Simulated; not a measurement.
Born–Oppenheimer molecular dynamics of C$_{4}$H$_{6}$O$_{2}$ (12 atoms, charge 0, multiplicity 1). It starts at the highest image of a converged band. Of that band: Neighbouring images differ by up to 1.7 eV, so the band resolves the path poorly. A vibrational analysis at the climbing image gives one clearly imaginary mode, 1985i cm⁻¹: a first-order saddle point.

These are results of RKS PBE0-D4/def2-SVP, not measurements.

```json
{"ensemble": "NVE (velocity Verlet)", "time step": "0.5 fs", "steps asked": "200", "starting velocities drawn for": "100 K", "seed": "5610"}
```

First frame:

```xyz
12
Properties=species:S:1:pos:R:3
C 0.134 -0.844 1.069
C -0.142 0.222 0.048
C 1.013 0.954 -0.521
O 2.186 0.420 -0.350
C -1.315 0.166 -0.858
O -1.295 1.027 0.236
H 0.915 -1.526 0.704
H -0.777 -1.417 1.289
H 0.495 -0.390 2.003
H 2.091 1.413 -0.962
H -1.266 0.640 -1.846
H -1.960 -0.720 -0.777
```

**Question.** How far do the bonds stretch over the last three quarters of this one trajectory? (Pairs bonded in most of those frames.)

**Answer.** 
```json
{"bond": "C1–C2", "mean (Å)": "1.502", "spread (Å)": "0.036", "shortest": "1.42", "longest": "1.57"}
{"bond": "C1–H7", "mean (Å)": "1.100", "spread (Å)": "0.004", "shortest": "1.09", "longest": "1.11"}
{"bond": "C1–H8", "mean (Å)": "1.099", "spread (Å)": "0.006", "shortest": "1.09", "longest": "1.11"}
{"bond": "C1–H9", "mean (Å)": "1.101", "spread (Å)": "0.005", "shortest": "1.09", "longest": "1.11"}
{"bond": "C2–C3", "mean (Å)": "1.520", "spread (Å)": "0.059", "shortest": "1.40", "longest": "1.60"}
{"bond": "C2–C5", "mean (Å)": "1.482", "spread (Å)": "0.053", "shortest": "1.40", "longest": "1.59"}
{"bond": "C2–O6", "mean (Å)": "1.421", "spread (Å)": "0.048", "shortest": "1.34", "longest": "1.52"}
{"bond": "C3–O4", "mean (Å)": "1.216", "spread (Å)": "0.067", "shortest": "1.10", "longest": "1.31"}
{"bond": "C5–O6", "mean (Å)": "1.417", "spread (Å)": "0.054", "shortest": "1.32", "longest": "1.53"}
{"bond": "C5–H11", "mean (Å)": "1.100", "spread (Å)": "0.004", "shortest": "1.09", "longest": "1.11"}
{"bond": "C5–H12", "mean (Å)": "1.101", "spread (Å)": "0.006", "shortest": "1.09", "longest": "1.11"}
```

Mean temperature of the second half: 1295 K. The conserved energy stayed within 1.3 meV per atom of its start (net change 0.037 meV per atom), so the integration is sound. The system heated up, since it started high on the potential surface and ran downhill. A run of 0.1 ps of so small a system gives no equilibrium averages. The orbitals stay closed-shell, which can raise the energy where a bond breaks towards radicals; this wasn't checked here.

Run time: 9.5 min on 2 threads of Arm Neoverse V2, on a shared host, peak memory 0.27 GiB.
